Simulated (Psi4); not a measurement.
# C3H5F (SMILES C=CCF) at TPSS/def2-SVP

Aim: the vertical ionisation energy of C3H5F at TPSS/def2-SVP, from 2 runs. 

The results are computed with Psi4 1.11.

2 further runs of the same task are left out: 2 set aside as unsound or not needed.

## 1. Starting point

C3H5F: 9 atoms, total charge 0, spin state singlet. SMILES: `C=CCF`. The shape is that of a PBE0-D4/def2-TZVP optimisation. This is one conformer, not always the lowest.

Bond lengths: C1–C2 1.324 Å, C2–C3 1.486 Å, C3–F4 1.387 Å, C1–H5 1.084 Å, C1–H6 1.086 Å, C2–H7 1.087 Å, C3–H8 1.096 Å, C3–H9 1.094 Å. Some angles: C1–C2–C3 123.6°, C2–C3–F4 110.3°, C1–C2–H7 120.6°, C3–C2–H7 115.9°, C2–C1–H5 121.7°, C2–C1–H6 121.3°, C2–C3–H8 111.1°, C2–C3–H9 111.2°, F4–C3–H8 106.9°, F4–C3–H9 108.2°.

## 2. Energy and forces at TPSS/def2-SVP

File c3h5f.json:

```json
{
 "schema_name": "qcschema_input",
 "schema_version": 1,
 "molecule": {
  "schema_name": "qcschema_molecule",
  "schema_version": 2,
  "symbols": ["C", "C", "C", "F", "H", "H", "H", "H", "H"],
  "geometry": [-1.0922617, 2.12121757, -1.14895348, 0.66612846, 0.40704701, -0.66782921, 0.37889009, -1.61155844, 1.26328191, 0.8135271, -3.96502335, 0.19331898, -0.79840929, 3.60786512, -2.52599691, -2.89449351, 2.1051549, -0.1683746, 2.45626602, 0.43595982, -1.67524221, 1.75706735, -1.38101185, 2.79150343, -1.52463104, -1.61061358, 2.06868319],
  "molecular_charge": 0,
  "molecular_multiplicity": 1,
  "fix_symmetry": "c1"
 },
 "driver": "gradient",
 "model": {
  "method": "tpss",
  "basis": "def2-SVP"
 },
 "keywords": {
  "puream": true,
  "e_convergence": 1e-09,
  "d_convergence": 1e-08,
  "scf_type": "pk",
  "dft_radial_points": 99,
  "dft_spherical_points": 590,
  "scf_properties": ["MULLIKEN_CHARGES", "LOWDIN_CHARGES", "WIBERG_LOWDIN_INDICES"]
 }
}
```

On the command line:

```sh
$ psi4 --qcschema c3h5f.json -n 1 --memory 1600MB
```

stdout:

```text
[...]
  Running in c1 symmetry.
[...]
  Nuclear repulsion =  114.580608380919870
[...]
  Multiplicity = 1
[...]
  Nalpha       = 16
  Nbeta        = 16
[...]
    Number of basis functions: 81
[...]
   @RKS iter   1:  -216.71289118268189   -2.14009e-01   8.65701e-03 DIIS/ADIIS
[...]
   @RKS iter  12:  -216.99993897866725   -1.70530e-13   1.31733e-09 DIIS
[...]
    Orbital Energies [Eh]
    ---------------------
    Doubly Occupied:
       1A    -24.383977     2A    -10.072566     3A    -10.009037
       4A    -10.008192     5A     -1.080498     6A     -0.732714
       7A     -0.625897     8A     -0.523857     9A     -0.454537
      10A     -0.434981    11A     -0.421782    12A     -0.384348
      13A     -0.343644    14A     -0.289201    15A     -0.282354
      16A     -0.248655
[...]
  @RKS Final Energy:  -216.99993897866725
   => Energetics <=
    Nuclear Repulsion Energy =            114.5806083809198697
    One-Electron Energy =                -522.9517806160606597
    Two-Electron Energy =                 219.9912289448022307
    DFT Exchange-Correlation Energy =     -28.6199956883287143
    Empirical Dispersion Energy =           0.0000000000000000
    VV10 Nonlocal Energy =                  0.0000000000000000
    Total Energy =                       -216.9999389786672452
[...]
 Multipole Moments:
 ------------------------------------------------------------------------------------
     Multipole            Electronic (a.u.)      Nuclear  (a.u.)        Total (a.u.)
 ------------------------------------------------------------------------------------
 L = 1.  Multiply by 2.5417464519 to convert [e a0] to [Debye]
 Dipole X            :          1.2720852           -1.3622171           -0.0901319
 Dipole Y            :         -4.9435249            5.5635043            0.6199794
 Dipole Z            :          0.0004071            0.2285317            0.2289388
 Magnitude           :                                                    0.6670167
[...]
  Mulliken Charges: (a.u.)
   Center  Symbol    Alpha    Beta     Spin     Total
       1     C     3.01613  3.01613  0.00000 -0.03227
       2     C     3.07139  3.07139  0.00000 -0.14277
       3     C     2.83157  2.83157  0.00000  0.33685
       4     F     4.63919  4.63919  0.00000 -0.27837
       5     H     0.48075  0.48075  0.00000  0.03851
       6     H     0.48488  0.48488  0.00000  0.03024
       7     H     0.48745  0.48745  0.00000  0.02510
       8     H     0.49094  0.49094  0.00000  0.01812
       9     H     0.49771  0.49771  0.00000  0.00459
   Total alpha = 16.00000, Total beta = 16.00000, Total charge = -0.00000
[...]
  -Total Gradient:
     Atom            X                  Y                   Z
    ------   -----------------  -----------------  -----------------
       1        0.007448927572    -0.008214678015     0.002917667576
       2       -0.006871457679     0.007046276029    -0.003110974075
       3       -0.000460140036     0.002447686617     0.001105303676
       4       -0.001907571202     0.008571745487     0.004065398746
       5       -0.000623286672    -0.006454552195     0.005848843734
       6        0.007515241240    -0.000561740678    -0.003783664118
       7       -0.007313737553     0.000211200474     0.003808843855
       8       -0.005187741069    -0.002002306459    -0.006750182444
       9        0.007399866518    -0.001046051332    -0.004089108160
[...]
```

Run time: 47 s. Hardware: 1 thread of Intel Xeon Platinum 8488C (Sapphire Rapids), shared host; peak memory 0.95 GiB.

## 3. The doublet cation at the same level

File c3h5f.xyz:

```xyz
9
C3H5F
C     -0.578000     1.122500    -0.608000
C      0.352500     0.215400    -0.353400
C      0.200500    -0.852800     0.668500
F      0.430500    -2.098200     0.102300
H     -0.422500     1.909200    -1.336700
H     -1.531700     1.114000    -0.089100
H      1.299800     0.230700    -0.886500
H      0.929800    -0.730800     1.477200
H     -0.806800    -0.852300     1.094700
```

File run.py:

```python
import psi4

psi4.set_memory(1600000000)
psi4.set_num_threads(1)
psi4.core.set_output_file('psi4.out', False)

with open('c3h5f.xyz') as f:
    atoms = ''.join(f.readlines()[2:])
mol = psi4.geometry('1 2\n' + atoms + 'symmetry c1\nno_reorient\nno_com')

psi4.set_options({
    'reference': 'uks',
    'puream': True,
    'e_convergence': 1e-09,
    'd_convergence': 1e-08,
    'scf_type': 'pk',
    'dft_radial_points': 99,
    'dft_spherical_points': 590,
    'maxiter': 200,
})

energy_value, wavefunction = psi4.gradient("tpss/def2-SVP", return_wfn=True)
print('gradient / Eh bohr^-1')
print(energy_value.np.round(6))
print(f'energy = {wavefunction.energy():.10f} Eh')
```

On the command line:

```sh
$ python run.py
```

psi4.out, shortened:

```text
[...]
  Running in c1 symmetry.
[...]
  Nuclear repulsion =  114.580608246719862
[...]
  Multiplicity = 2
[...]
  Nalpha       = 16
  Nbeta        = 15
[...]
    Number of basis functions: 81
[...]
   @UKS iter   1:  -216.23310874709892    2.65773e-01   9.67329e-03 ADIIS/DIIS
[...]
   @UKS iter  16:  -216.62561822093963   -9.09495e-13   8.65206e-09 DIIS
[...]
   @S^2 Observed:                7.525154555E-01
[...]
  @UKS Final Energy:  -216.62561822093963
   => Energetics <=
    Nuclear Repulsion Energy =            114.5806082467198621
    One-Electron Energy =                -514.4147664274539693
    Two-Electron Energy =                 211.4952475863291568
    DFT Exchange-Correlation Energy =     -28.2867076265346817
    Empirical Dispersion Energy =           0.0000000000000000
    VV10 Nonlocal Energy =                  0.0000000000000000
    Total Energy =                       -216.6256182209396286
[...]
 Multipole Moments:
 ------------------------------------------------------------------------------------
     Multipole            Electronic (a.u.)      Nuclear  (a.u.)        Total (a.u.)
 ------------------------------------------------------------------------------------
 L = 1.  Multiply by 2.5417464519 to convert [e a0] to [Debye]
 Dipole X            :         -6.1797467            6.0340845           -0.1456622
 Dipole Y            :         27.8813786          -27.0276189            0.8537597
 Dipole Z            :          1.0818265           -1.0905609           -0.0087345
 Magnitude           :                                                    0.8661405
[...]
  -Total Gradient:
     Atom            X                  Y                   Z
    ------   -----------------  -----------------  -----------------
       1        0.054100377951    -0.057252220528     0.011595177596
       2       -0.060790286711     0.060331997677    -0.024752560890
       3        0.007379428138     0.013342316920     0.024595193323
       4       -0.003923942285    -0.010418767832    -0.002789603577
       5       -0.001220473494    -0.007659123360     0.007363286798
       6        0.009462247858    -0.000633351021    -0.003321368525
       7       -0.006076511434     0.004463013998     0.010269743324
       8       -0.008148241565    -0.005657605155    -0.014272306459
       9        0.009216813875     0.003482078232    -0.008673712342
[...]
```

The script printed:

```text
gradient / Eh bohr^-1
[[ 0.0541   -0.057252  0.011595]
 [-0.06079   0.060332 -0.024753]
 [ 0.007379  0.013342  0.024595]
 [-0.003924 -0.010419 -0.00279 ]
 [-0.00122  -0.007659  0.007363]
 [ 0.009462 -0.000633 -0.003321]
 [-0.006077  0.004463  0.01027 ]
 [-0.008148 -0.005658 -0.014272]
 [ 0.009217  0.003482 -0.008674]]
energy = -216.6256182209 Eh
```

It took 90 s on 1 thread of Intel Xeon Platinum 8488C (Sapphire Rapids), shared host; peak memory 0.95 GiB.

## 4. Results

At TPSS/def2-SVP:

| quantity | value |
| --- | --- |
| singlet C3H5F: total energy | -216.99994 Eh |
| singlet C3H5F: dipole moment | 1.70 D |
| singlet C3H5F: HOMO energy | -6.77 eV |
| singlet C3H5F: LUMO energy | -0.86 eV |
| singlet C3H5F: HOMO–LUMO gap | 5.91 eV |
| singlet C3H5F: largest force on an atom | 0.590 eV/Å |
| doublet cation: total energy | -216.62562 Eh |
| doublet cation: HOMO energy (highest over α and β) | -14.35 eV |
| doublet cation: LUMO energy (lowest over α and β) | -13.54 eV |
| doublet cation: ⟨S²⟩ | 0.753 |
| doublet cation: largest force on an atom | 4.584 eV/Å |
| vertical ionisation energy (to the doublet cation) | 10.186 eV |

In words: Removing an electron at fixed nuclei costs 10.19 eV (983 kJ/mol). The largest force (singlet C3H5F) is 0.59 eV/Å: the shape isn't a stationary point for this species at this level. The negative HOMO energy of the first species, 6.77 eV, lies 3.42 eV below that difference. Mulliken charges (singlet C3H5F) run from -0.28 on F4 to +0.34 on C3.
